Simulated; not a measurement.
in.yaml

```yaml
crystal:
  periodic: [false, false, false]
  atoms:
    - {symbol: Al, position_ang: [0.000000, 0.651584, 2.580537]}
    - {symbol: Al, position_ang: [0.000000, -1.242085, 0.821113]}
    - {symbol: Ga, position_ang: [0.000000, 0.219542, -1.325862]}
    - {symbol: H, position_ang: [0.000000, 0.620606, 0.656125]}
basis:
  gaussian: {orbitals: cc-pVDZ}
correlation: {method: sc_nevpt2, electrons: outside_noble_gas, active_space: {window: {electrons: 4, orbitals: 4}}}
scf: {lower_state_search: off}
magnetization: {spin_polarized: true, initial_magnetization: 2}
```

```sh
$ dft run in.yaml --threads 1 --pin off --events-out ev --progress --plain --max-ram 2393MiB
```

Question: How does this run end?

Answer: Refused. The input was made wrong on purpose (active space on unrestricted orbitals), so the run isn't a sound calculation of what was asked.
```
Error: invalid value for `correlation.active_space`: it starts from restricted Hartree–Fock orbitals; set hamiltonian.xc: hf without magnetization.spin_polarized
```

Run time: the run behind this (4 atoms in its input) lasted 0.03 s of wall time on one thread of Arm Neoverse V1. The host was shared, so the time is rough. The program was a development build.
